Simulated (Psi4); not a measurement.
# TPSS/aug-cc-pVDZ run of SiH2F2 (SMILES F[SiH2]F)

Aim: the vertical electron affinity of SiH2F2 at TPSS/aug-cc-pVDZ, from 2 runs. Input form: a Python script.

Program for the calculation: Psi4 1.11.

## Step 1: Starting point

SiH2F2: 5 atoms, total charge 0, spin state singlet. SMILES: `F[SiH2]F`. Geometry: relaxed at PBE0-D4/def2-TZVP.

Bond lengths: F1–Si2 1.586 Å, Si2–F3 1.586 Å, Si2–H4 1.474 Å, Si2–H5 1.474 Å. Angles: F1–Si2–F3 108.0°, F1–Si2–H4 108.5°, F1–Si2–H5 108.5°, F3–Si2–H4 108.5°, F3–Si2–H5 108.5°, H4–Si2–H5 114.6°.

## Step 2: Energy and forces at TPSS/aug-cc-pVDZ

run.py reads:

```python
import psi4

psi4.set_memory('2200 MB')
psi4.set_num_threads(1)
psi4.core.set_output_file('psi4.out', False)

molecule = psi4.geometry("""
F     -2.03903339     1.01705060     1.85329220
Si    -0.00986437    -0.00102045    -0.10221529
F      2.35767900    -0.98377252     1.44924986
H     -1.11582658    -2.15190673    -1.48589165
H      0.80704534     2.11966800    -1.71445403
units au
symmetry c1
no_reorient
no_com
""")

options = {'basis': 'aug-cc-pVDZ', 'reference': 'rks', 'puream': True, 'e_convergence': 1e-09, 'd_convergence': 1e-08, 'scf_type': 'pk', 'dft_radial_points': 99, 'dft_spherical_points': 590}
psi4.set_options(options)

result, w = psi4.gradient('tpss', molecule=molecule, return_wfn=True)
psi4.oeprop(w, 'LOWDIN_CHARGES', 'MULLIKEN_CHARGES', 'DIPOLE', title='TPSS')
print('gradient / Eh bohr^-1')
print(result.np.round(6))
print(f'energy = {w.energy():.10f} Eh')
```

Started as:

```sh
$ python run.py
```

psi4.out, shortened:

```text
[...]
  Running in c1 symmetry.
[...]
  Nuclear repulsion =  118.741930786793503
[...]
  Multiplicity = 1
[...]
  Nalpha       = 17
  Nbeta        = 17
[...]
    Number of basis functions: 91
[...]
   @RKS iter   1:  -490.44354940116045   -3.06562e-01   6.07744e-03 DIIS/ADIIS
[...]
   @RKS iter  10:  -490.54719126454796   -2.18279e-11   6.73338e-09 DIIS
[...]
    Orbital Energies [Eh]
    ---------------------
    Doubly Occupied:
       1A    -65.788924     2A    -24.447277     3A    -24.447272
       4A     -5.202731     5A     -3.581073     6A     -3.578399
       7A     -3.574795     8A     -1.146637     9A     -1.128940
      10A     -0.537960    11A     -0.453626    12A     -0.436681
      13A     -0.431273    14A     -0.388590    15A     -0.378481
      16A     -0.377519    17A     -0.317524
[...]
  @RKS Final Energy:  -490.54719126454796
   => Energetics <=
    Nuclear Repulsion Energy =            118.7419307867935032
    One-Electron Energy =                -917.0071630320882150
    Two-Electron Energy =                 350.4284867679645004
    DFT Exchange-Correlation Energy =     -42.7104457872178003
    Empirical Dispersion Energy =           0.0000000000000000
    VV10 Nonlocal Energy =                  0.0000000000000000
    Total Energy =                       -490.5471912645479620
[...]
  -Total Gradient:
     Atom            X                  Y                   Z
    ------   -----------------  -----------------  -----------------
       1        0.027770801228    -0.013963592102    -0.027328283917
       2        0.004370083576     0.000460777161     0.045338780672
       3       -0.032504450520     0.013466236306    -0.021785023982
       4        0.001516540401     0.002981878794     0.001736185446
       5       -0.001151477756    -0.002945134650     0.002054046731
[...]
 Multipole Moments:
 ------------------------------------------------------------------------------------
     Multipole            Electronic (a.u.)      Nuclear  (a.u.)        Total (a.u.)
 ------------------------------------------------------------------------------------
 L = 1.  Multiply by 2.5417464519 to convert [e a0] to [Debye]
 Dipole X            :         -2.4756475            2.4209281           -0.0547195
 Dipole Y            :         -0.2586778            0.2529777           -0.0057001
 Dipole Z            :        -25.6585434           25.0915188           -0.5670246
 Magnitude           :                                                    0.5696873
[...]
  Mulliken Charges: (a.u.)
   Center  Symbol    Alpha    Beta     Spin     Total
       1     F     4.77186  4.77186  0.00000 -0.54371
       2    SI     6.58710  6.58710  0.00000  0.82579
       3     F     4.77186  4.77186  0.00000 -0.54371
       4     H     0.43459  0.43459  0.00000  0.13081
       5     H     0.43459  0.43459  0.00000  0.13082
   Total alpha = 17.00000, Total beta = 17.00000, Total charge =  0.00000
  Lowdin Charges: (a.u.)
   Center  Symbol    Alpha    Beta     Spin     Total
       1     F     4.63506  4.63506  0.00000 -0.27012
[...]
```

On the terminal:

```text
gradient / Eh bohr^-1
[[ 0.027771 -0.013964 -0.027328]
 [ 0.00437   0.000461  0.045339]
 [-0.032504  0.013466 -0.021785]
 [ 0.001517  0.002982  0.001736]
 [-0.001151 -0.002945  0.002054]]
energy = -490.5471912645 Eh
```

Run time: 61 s. Hardware: 1 thread of Intel Xeon Platinum 8259CL at 2.50GHz (Skylake/Cascade Lake), shared host; peak memory 1.3 GiB.

## Step 3: The doublet anion, same level

f2h2si.xyz reads:

```xyz
5
F2H2Si
F     -1.079010     0.538200     0.980720
Si    -0.005220    -0.000540    -0.054090
F      1.247630    -0.520590     0.766910
H     -0.590470    -1.138740    -0.786300
H      0.427070     1.121680    -0.907250
```

f2h2si.py reads:

```python
import psi4

psi4.set_memory('2200 MB')
psi4.set_num_threads(1)
psi4.core.set_output_file('run.log', False)

with open('f2h2si.xyz') as f:
    atoms = ''.join(f.readlines()[2:])
mol = psi4.geometry('-1 2\n' + atoms + 'symmetry c1')

options = {'reference': 'uks', 'puream': True, 'e_convergence': 1e-09, 'd_convergence': 1e-08, 'scf_type': 'pk', 'dft_radial_points': 99, 'dft_spherical_points': 590, 'maxiter': 100}
psi4.set_options(options)

e, wfn = psi4.gradient("tpss/aug-cc-pVDZ", molecule=mol, return_wfn=True)
psi4.oeprop(wfn, "WIBERG_LOWDIN_INDICES", "MULLIKEN_CHARGES", "DIPOLE")
print('gradient / Eh bohr^-1')
print(e.np.round(6))
print(f'energy = {wfn.energy():.10f} Eh')
for k, v in sorted(psi4.core.scalar_variables().items()):
    print(f'{k:45s} {v:18.10f}')
```

Started as:

```sh
$ python f2h2si.py
```

run.log, shortened:

```text
[...]
  Running in c1 symmetry.
[...]
  Nuclear repulsion =  118.741930693433218
[...]
  Multiplicity = 2
[...]
  Nalpha       = 18
  Nbeta        = 17
[...]
    Number of basis functions: 91
[...]
   @UKS iter   1:  -490.27238220430723   -1.35395e-01   7.21113e-03 ADIIS/DIIS
[...]
   @UKS iter  14:  -490.51881806698981   -1.87583e-12   3.61203e-09 DIIS
[...]
   @S^2 Observed:                7.500977014E-01
[...]
  @UKS Final Energy:  -490.51881806698981
   => Energetics <=
    Nuclear Repulsion Energy =            118.7419306934332184
    One-Electron Energy =                -921.5896779227989555
    Two-Electron Energy =                 355.1238993193311444
    DFT Exchange-Correlation Energy =     -42.7949701569552374
    Empirical Dispersion Energy =           0.0000000000000000
    VV10 Nonlocal Energy =                  0.0000000000000000
    Total Energy =                       -490.5188180669898088
[...]
  -Total Gradient:
     Atom            X                  Y                   Z
    ------   -----------------  -----------------  -----------------
       1        0.030375655156    -0.015240255249    -0.029274992656
       2        0.004624384821     0.000486948017     0.047973851522
       3       -0.035435960250     0.014709015465    -0.023223045952
       4        0.001832872730     0.003608187810     0.002077216178
       5       -0.001395538655    -0.003563739250     0.002461815342
[...]
 Multipole Moments:
 ------------------------------------------------------------------------------------
     Multipole            Electronic (a.u.)      Nuclear  (a.u.)        Total (a.u.)
 ------------------------------------------------------------------------------------
 L = 1.  Multiply by 2.5417464519 to convert [e a0] to [Debye]
 Dipole X            :          0.3286719           -0.3127915            0.0158803
 Dipole Y            :          0.0342709           -0.0326621            0.0016089
 Dipole Z            :          3.4064327           -3.2418887            0.1645440
 Magnitude           :                                                    0.1653164
[...]
```

The script printed:

```text
gradient / Eh bohr^-1
[[ 0.030376 -0.01524  -0.029275]
 [ 0.004624  0.000487  0.047974]
 [-0.035436  0.014709 -0.023223]
 [ 0.001833  0.003608  0.002077]
 [-0.001396 -0.003564  0.002462]]
energy = -490.5188180670 Eh
CURRENT ENERGY                                   -490.5188180670
CURRENT REFERENCE ENERGY                         -490.5188180670
DD SOLVATION ENERGY                                 0.0000000000
DFT FUNCTIONAL TOTAL ENERGY                      -490.5188180670
DFT TOTAL ENERGY                                 -490.5188180670
DFT VV10 ENERGY                                     0.0000000000
DFT XC ENERGY                                     -42.7949701570
GRID ELECTRONS ALPHA                               18.0000955771
GRID ELECTRONS BETA                                16.9999979198
GRID ELECTRONS TOTAL                               35.0000934968
NUCLEAR REPULSION ENERGY                          118.7419306934
ONE-ELECTRON ENERGY                              -921.5896779228
PCM POLARIZATION ENERGY                             0.0000000000
PE ENERGY                                           0.0000000000
SCF ITERATION ENERGY                             -490.5188180670
SCF ITERATIONS                                     14.0000000000
SCF TOTAL ENERGY                                 -490.5188180670
TWO-ELECTRON ENERGY                               355.1238993193
XC GRID RADIAL POINTS                              99.0000000000
XC GRID SPHERICAL POINTS                          590.0000000000
XC GRID TOTAL POINTS                           283779.0000000000
```

Wall time 1.7 min (1 thread of Intel Xeon Platinum 8259CL at 2.50GHz (Skylake/Cascade Lake), shared host); peak memory 1.3 GiB.

## Step 4: What came out

At TPSS/aug-cc-pVDZ:

| quantity | value |
| --- | --- |
| singlet SiH2F2: total energy | -490.54719 Eh |
| singlet SiH2F2: dipole moment | 1.45 D |
| singlet SiH2F2: HOMO energy | -8.64 eV |
| singlet SiH2F2: LUMO energy | -0.63 eV |
| singlet SiH2F2: HOMO–LUMO gap | 8.01 eV |
| singlet SiH2F2: largest force on an atom | 2.342 eV/Å |
| doublet anion: total energy | -490.51882 Eh |
| doublet anion: HOMO energy (highest over α and β) | 1.92 eV |
| doublet anion: LUMO energy (lowest over α and β) | 2.39 eV |
| doublet anion: ⟨S²⟩ | 0.750 |
| doublet anion: largest force on an atom | 2.478 eV/Å |
| vertical electron affinity (to the doublet anion) | -0.772 eV |

What this shows: The anion lies 0.77 eV (74.5 kJ/mol) above the neutral: the electron isn't bound at this level, and such a value depends on the basis. The largest force (singlet SiH2F2) is 2.34 eV/Å: the shape isn't a stationary point for this species at this level. The HOMO (doublet anion) lies at positive energy, 1.92 eV, as semi-local functionals often give for anions; only total energies tell whether the electron is bound.
